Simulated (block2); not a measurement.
# H2S2 (SMILES SS) at DMRG/ANO-RCC-MB

What is the energy change on altering one bond length of H2S2 at DMRG/ANO-RCC-MB? 

Program for the calculation: block2 0.5.4.

3 further runs of the same task are left out: 3 set aside as unsound or not needed.

## (1) The structure to begin with

The species is H2S2 (4 atoms), meant as a singlet with charge 0. As SMILES, `SS`. The coordinates come from a PBE0-D4/def2-TZVP relaxation.

Bond lengths: S1–S2 2.046 Å, S1–H3 1.347 Å, S2–H4 1.347 Å. Angles: S1–S2–H4 98.6°, S2–S1–H3 98.6°.

## (2) A single-point energy at DMRG/ANO-RCC-MB

job.py

```python
import numpy as np
from pyscf import cc, dft, gto, mcscf, mp, scf
from pyblock2._pyscf.ao2mo import integrals as itg
from pyblock2.driver.core import DMRGDriver, SymmetryTypes

geom = """
S
S 1 2.04584
H 1 1.346721 2 98.63407
H 2 1.346729 1 98.63403 3 -90.49341
"""
mol = gto.M(
    atom=geom,
    basis="ano-rcc-mb",
    charge=0,
    verbose=3,
    max_memory=2000,
)
print("basis functions          = %d" % (mol.nao))
mf = scf.RHF(mol)
mf.conv_tol = 1e-10
mf.max_cycle = 200
mf.kernel()
if not mf.converged:
    mf = mf.newton().run(mf.mo_coeff, mf.mo_occ)
print(f"SCF energy               = {mf.e_tot:.10f}")
# single-reference ladder for comparison
ref = mf
pt = mp.MP2(ref, frozen=10).run()
mycc = cc.CCSD(ref, frozen=10)
mycc.max_cycle = 150
mycc.kernel()
print(f"MP2 total energy         = {pt.e_tot:.10f}")
if mycc.converged:
    print(f"CCSD total energy        = {mycc.e_tot:.10f}")
    print(f"E(CCSD(T))               = {mycc.e_tot + mycc.ccsd_t():.10f}")
    print(f"T1                       = {mycc.get_t1_diagnostic():.4f}")
# a few density functionals on the same geometry and basis
ks = dft.RKS(mol, xc="tpss").set(conv_tol=1e-9, verbose=3).run()
if ks.converged:
    print("E(TPSS)                  = %.8f" % (ks.e_tot))
ks = dft.RKS(mol, xc="m062x").set(conv_tol=1e-9, verbose=3).run()
if ks.converged:
    print(f"E(M06-2X)                = {ks.e_tot:.8f}")
ks = dft.RKS(mol, xc="hse06").set(conv_tol=1e-9, verbose=3).run()
if ks.converged:
    print(f"E(HSE06)                 = {ks.e_tot:.8f}")
ks = dft.RKS(mol, xc="bhandhlyp").set(conv_tol=1e-9, verbose=3).run()
if ks.converged:
    print(f"E(BHLYP)                 = {ks.e_tot:.8f}")
# natural orbitals of MP2 give a compact matrix product state
occ_no, mo = mcscf.addons.make_natural_orbitals(mp.MP2(mf, frozen=10).run())
mf.mo_coeff = mo
ncas, n_elec, spin, ecore, h1e, g2e, orb_sym = itg.get_rhf_integrals(mf, ncore=10, ncas=10, pg_symm=False, g2e_symm=8)
drv = DMRGDriver(scratch="./tmp", symm_type=SymmetryTypes.SU2, stack_mem=1500 << 20, n_threads=1)
drv.initialize_system(n_sites=ncas, n_elec=n_elec, spin=spin, orb_sym=orb_sym)
mpo = drv.get_qc_mpo(h1e=h1e, g2e=g2e, ecore=ecore, iprint=0)
occs = np.array([1.8] * 7 + [0.2] * 3)
mps = drv.get_random_mps(tag="GS", bond_dim=75, nroots=1, occs=occs)
bond_dims = [75] * 2 + [100] * 2
noises = [0.0001] * 2 + [1e-05] * 2 + [0]
thrds = [1e-09] * 4
e = drv.dmrg(mpo, mps, n_sweeps=10, tol=1e-07, bond_dims=bond_dims, noises=noises, thrds=thrds, iprint=1)
ms, dws, es = drv.get_dmrg_results()
print("DW                       = %.3e" % (dws[-1]))
print("final energy             = %.10f" % (e))
dm1 = drv.get_1pdm(mps)
print("NOONs                    =", np.round(np.linalg.eigvalsh(dm1)[::-1], 5).tolist())
c_act = mf.mo_coeff[:, 10:20]
dm_ao = c_act @ dm1 @ c_act.T + 2 * mf.mo_coeff[:, :10] @ mf.mo_coeff[:, :10].T
print("dipole / D               =", np.round(scf.hf.dip_moment(mol, dm_ao, verbose=0), 4).tolist())
print(f"max block entropy        = {max(drv.get_bipartite_entanglement(mps)):.4f}")
csf, coef = drv.get_csf_coefficients(mps, cutoff=0.05, iprint=1)
print(f"c0^2                     = {np.max(np.abs(coef)) ** 2:.4f}")
# exact diagonalisation in the same space
ci = mcscf.CASCI(mf, 10, (7, 7))
ci.fix_spin_(ss=0)
ci.fcisolver.conv_tol = 1e-10
ci.fcisolver.max_cycle = 200
ci.kernel()
print("E(FCI)                   = %.10f" % (ci.e_tot))
```

Launch:

```console
python job.py
```

The log of the run:

```text
basis functions          = 20
converged SCF energy = -795.518398997342
SCF energy               = -795.5183989973
E(RMP2) = -795.55721371037  E_corr = -0.0388147130281484
E(SCS-RMP2) = -795.563839348898  E_corr = -0.0454403515557584
E(CCSD) = -795.5750913693897  E_corr = -0.05669237204764907
MP2 total energy         = -795.5572137104
CCSD total energy        = -795.5750913694
CCSD(T) correction = -0.000242157474022059
E(CCSD(T))               = -795.5753335269
T1                       = 0.0061
converged SCF energy = -796.948622130181
E(TPSS)                  = -796.94862213
converged SCF energy = -796.882746335599
E(M06-2X)                = -796.88274634
converged SCF energy = -796.658271809081
E(HSE06)                 = -796.65827181
converged SCF energy = -796.889556210167
E(BHLYP)                 = -796.88955621
E(RMP2) = -795.55721371037  E_corr = -0.0388147130281484
E(SCS-RMP2) = -795.563839348898  E_corr = -0.0454403515557584

Sweep =    0 | Direction =  forward | Bond dimension =   75 | Noise =  1.00e-04 | Dav threshold =  1.00e-09
Time elapsed =      0.093 | E =    -795.5599242247 | DW = 2.11666e-10

Sweep =    1 | Direction = backward | Bond dimension =   75 | Noise =  1.00e-04 | Dav threshold =  1.00e-09
Time elapsed =      0.317 | E =    -795.5752803694 | DE = -1.54e-02 | DW = 4.63249e-08

Sweep =    2 | Direction =  forward | Bond dimension =  100 | Noise =  1.00e-05 | Dav threshold =  1.00e-09
Time elapsed =      0.729 | E =    -795.5754312289 | DE = -1.51e-04 | DW = 3.44279e-09

Sweep =    3 | Direction = backward | Bond dimension =  100 | Noise =  1.00e-05 | Dav threshold =  1.00e-09
Time elapsed =      1.185 | E =    -795.5754396736 | DE = -8.44e-06 | DW = 3.98254e-08

Sweep =    4 | Direction =  forward | Bond dimension =  100 | Noise =  0.00e+00 | Dav threshold =  1.00e-08
Time elapsed =      1.585 | E =    -795.5754397676 | DE = -9.40e-08 | DW = 2.34395e-09

DW                       = 2.344e-09
final energy             = -795.5754397676
NOONs                    = [1.99841, 1.99809, 1.99726, 1.99505, 1.9723, 1.972, 1.9616, 0.04382, 0.031, 0.03048]
dipole / D               = [-0.0, 1.1864, 1.1762]
max block entropy        = 0.2905
mps center changed (temporarily)
DTRIE T =      0.001
Number of CSF =          5 (cutoff =      0.05)
Sum of weights of included CSF =    0.976750007126302

CSF          0 2222222000  =   -0.973318573718410
CSF          1 2222220200  =    0.113574921883835
CSF          2 2222+-20+-  =    0.101578649606705
CSF          3 2222202002  =    0.056611279699841
CSF          4 2222202020  =    0.054576911372553
c0^2                     = 0.9473
CASCI E = -795.575439771167  E(CI) = -37.6580741492436  S^2 = 0.0000000
E(FCI)                   = -795.5754397712
```

Wall time 11 s (1 thread of Arm Neoverse V2, shared host); peak memory 0.27 GiB.

## (3) The distorted shape: a single-point energy at DMRG/ANO-RCC-MB

mol.xyz

```xyz
4
H2S2
S      1.328082    -0.708163     1.093327
S      0.603822     1.202607     0.993997
H      0.318182    -1.271543     1.783517
H     -0.619290     1.020250    -1.090950
```

block2_dmrg.py

```python
import numpy as np
from pyscf import cc, dft, gto, mcscf, mp, scf
from pyblock2._pyscf.ao2mo import integrals as itg
from pyblock2.driver.core import DMRGDriver, SymmetryTypes

geom = "mol.xyz"
mol = gto.M(
    atom=geom,
    basis="ano-rcc-mb",
    verbose=4,
    max_memory=2000,
)
print("basis functions          = %d" % (mol.nao))
mf = scf.RHF(mol)
mf.conv_tol = 1e-10
mf.max_cycle = 200
mf.kernel()
if not mf.converged:
    mf = mf.newton().run(mf.mo_coeff, mf.mo_occ)
print(f"E(HF)                    = {mf.e_tot:.10f}")
# single-reference ladder for comparison
ref = mf
pt = mp.MP2(ref, frozen=10).run()
mycc = cc.CCSD(ref, frozen=10)
mycc.max_cycle = 150
mycc.kernel()
print(f"E(MP2)                   = {pt.e_tot:.10f}")
if mycc.converged:
    print("E(CCSD)                  = %.10f" % (mycc.e_tot))
    print(f"CCSD(T) total energy     = {mycc.e_tot + mycc.ccsd_t():.10f}")
    print("T1 diagnostic            = %.4f" % (mycc.get_t1_diagnostic()))
# a few density functionals on the same geometry and basis
ks = dft.RKS(mol, xc="tpss").set(conv_tol=1e-9, verbose=3).run()
if ks.converged:
    print(f"E(TPSS)                  = {ks.e_tot:.8f}")
ks = dft.RKS(mol, xc="m062x").set(conv_tol=1e-9, verbose=3).run()
if ks.converged:
    print(f"E(M06-2X)                = {ks.e_tot:.8f}")
ks = dft.RKS(mol, xc="hse06").set(conv_tol=1e-9, verbose=3).run()
if ks.converged:
    print(f"E(HSE06)                 = {ks.e_tot:.8f}")
ks = dft.RKS(mol, xc="bhandhlyp").set(conv_tol=1e-9, verbose=3).run()
if ks.converged:
    print("E(BHLYP)                 = %.8f" % (ks.e_tot))
# rotate to MP2 natural orbitals
occ_no, mo = mcscf.addons.make_natural_orbitals(mp.MP2(mf, frozen=10).run())
mf.mo_coeff = mo
ncas, n_elec, spin, ecore, h1e, g2e, orb_sym = itg.get_rhf_integrals(mf, ncore=10, ncas=10, pg_symm=False, g2e_symm=8)
dmrg = DMRGDriver(scratch="./tmp", symm_type=SymmetryTypes.SU2, stack_mem=1500 << 20, n_threads=1)
dmrg.initialize_system(n_sites=ncas, n_elec=n_elec, spin=spin, orb_sym=orb_sym)
mpo = dmrg.get_qc_mpo(h1e=h1e, g2e=g2e, ecore=ecore, iprint=1)
occs = np.array([1.7] * 7 + [0.3] * 3)
psi = dmrg.get_random_mps(tag="GS", bond_dim=50, nroots=1, occs=occs)
bond_dims = [50] * 3 + [75] * 4 + [100] * 3
noises = [0.0001] * 3 + [0.0001] * 4 + [1e-05] * 3 + [0]
thrds = [1e-08] * 10
e = dmrg.dmrg(mpo, psi, n_sweeps=16, tol=1e-06, bond_dims=bond_dims, noises=noises, thrds=thrds, iprint=1)
ms, dws, es = dmrg.get_dmrg_results()
print("discarded weight         = %.3e" % (dws[-1]))
print(f"total energy             = {e:.10f}")
# FCI check
ci = mcscf.CASCI(mf, 10, (7, 7))
ci.fix_spin_(ss=0)
ci.fcisolver.conv_tol = 1e-10
ci.fcisolver.max_cycle = 200
ci.kernel()
print(f"FCI energy               = {ci.e_tot:.10f}")
```

Launch:

```console
python block2_dmrg.py
```

The log of the run:

```text
[INPUT] verbose = 4
[INPUT] num. atoms = 4
[INPUT] num. electrons = 34
[INPUT] charge = 0
[INPUT] spin (= nelec alpha-beta = 2S) = 0
[INPUT] symmetry False subgroup None
[INPUT] Mole.unit = angstrom
[INPUT] Symbol           X                Y                Z      unit          X                Y                Z       unit  Magmom
[INPUT]  1 S      1.328082000000  -0.708163000000   1.093327000000 AA    2.509711250965  -1.338234121550   2.066088594592 Bohr   0.0
[INPUT]  2 S      0.603822000000   1.202607000000   0.993997000000 AA    1.141058207987   2.272597865485   1.878382098639 Bohr   0.0
[INPUT]  3 H      0.318182000000  -1.271543000000   1.783517000000 AA    0.601276837766  -2.402868025608   3.370358668506 Bohr   0.0
[INPUT]  4 H     -0.619290000000   1.020250000000  -1.090950000000 AA   -1.170288491682   1.927993078588  -2.061596715594 Bohr   0.0

[... 50 lines left out ...]
converged SCF energy = -795.388495984613
[... 23 lines left out ...]
Init t2, MP2 energy = -795.465021026115  E_corr(MP2) -0.0765250415015915
[... 14 lines left out ...]
CCSD converged
[... 4 lines left out ...]
CCSD(T) total energy     = -795.5208221183
[... 10 lines left out ...]
converged SCF energy = -796.87261494874
[... 10 lines left out ...]
converged SCF energy = -796.784910221068
[... 10 lines left out ...]
converged SCF energy = -796.569187820045
[... 10 lines left out ...]
converged SCF energy = -796.786164358565
[... 10 lines left out ...]
integral symmetrize error =  0.0
integral cutoff error =  0.0
[... 45 lines left out ...]
Sweep =    9 | Direction = backward | Bond dimension =  100 | Noise =  1.00e-05 | Dav threshold =  1.00e-08
Time elapsed =      3.186 | E =    -795.5214836621 | DE = -2.05e-09 | DW = 5.22896e-08

Sweep =   10 | Direction =  forward | Bond dimension =  100 | Noise =  0.00e+00 | Dav threshold =  1.00e-07
Time elapsed =      3.585 | E =    -795.5214836543 | DE = 7.80e-09 | DW = 1.85900e-09

discarded weight         = 1.859e-09
total energy             = -795.5214836543

******** <class 'pyscf.mcscf.casci.CASCI'> ********
CAS (7e+7e, 10o), ncore = 10, nvir = 0
natorb = False
canonicalization = True
sorting_mo_energy = False
max_memory 2000 MB (current use 281 MB)
******** <class 'pyscf.fci.addons.SpinPenaltyFCISolver'> ********
max. cycles = 200
conv_tol = 1e-10
davidson only = True
linear dependence = 1e-12
level shift = 0.001
max iter space = 12
max_memory 2000 MB
nroots = 1
pspace_size = 400
spin = None
Density matrix diagonal elements [1.99800107 1.99713766 1.99264372 1.98245694 1.97177429 1.95386456
 1.58074409 0.43999512 0.05119067 0.03219188]
CASCI converged
CASCI E = -795.521483663412  E(CI) = -36.2437221812537  S^2 = 0.0000000
FCI energy               = -795.5214836634
```

It took 18 s on 1 thread of Arm Neoverse V2, shared host; peak memory 0.28 GiB.

## (4) Results

Level: DMRG/ANO-RCC-MB, 10 core orbitals frozen.

| quantity | value |
| --- | --- |
| run 1, DMRG/ANO-RCC-MB: total energy | -795.57544 Eh |
| run 1, DMRG/ANO-RCC-MB: dipole moment (of the density that the program reports) | 1.67 D |
| run 1, DMRG/ANO-RCC-MB: T1 diagnostic of the CCSD step | 0.006 |
| distorted shape: total energy | -795.52148 Eh |
| distorted shape: T1 diagnostic of the CCSD step | 0.025 |
| energy change with the S2–H4 bond stretched from 1.347 to 2.424 Å | 1.468 eV |

With the S2–H4 bond stretched from 1.347 to 2.424 Å the energy rises by 1.47 eV (34 kcal/mol). The first shape isn't relaxed at this level, so the change isn't measured from a minimum. The minimal basis adds a large error of its own. The basis (run 1, DMRG/ANO-RCC-MB) was made for a relativistic Hamiltonian, but the run is non-relativistic. The T1 diagnostic (distorted shape) of 0.025 is above the customary mark for such species, so a single reference may not serve. The basis (distorted shape) was made for a relativistic Hamiltonian, but the run is non-relativistic.
